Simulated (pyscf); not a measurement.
Optimised with ωB97X-D3(BJ)/def2-SVP in PySCF. MP2 and CC: frozen core, UHF for open shells. ΔMP2 is the change of the MP2 total energy from the triple- to the quadruple-zeta basis.

**Question.** Estimate the classical barrier height and the reaction energy of H₂N–SiH₂• + hydrogen chloride (HCl) → H₂N–SiH₂–Cl + H atom (H•) at CCSD(T)/def2-TZVPP. The step runs on the doublet surface, breaks H–Si, Cl–H and forms Cl–Si, H–Si; take the separated reactants as zero.

**Answer.** ΔE‡ = 0.41 eV, ΔE = -0.33 eV. CCSD(T)/def2-TZVPP + ΔMP2(QZVPP) gives 0.36 eV and -0.36 eV. Zero-point energy shifts the barrier by 0.00 eV. It is a concerted two-bond exchange, with an imaginary mode of 339i cm⁻¹. On the reactant side the descent ends in a complex, 0.19 eV under the separated species and 0.32 eV under the saddle at ωB97X-D3(BJ)/def2-TZVP. At ωB97X-D3(BJ) the barrier from the zero used here is 0.13 eV. One saddle was located; it need not be the lowest between these sides. The CCSD(T) − MP2 part came from the unnamed code, without density fitting, on the same reference.
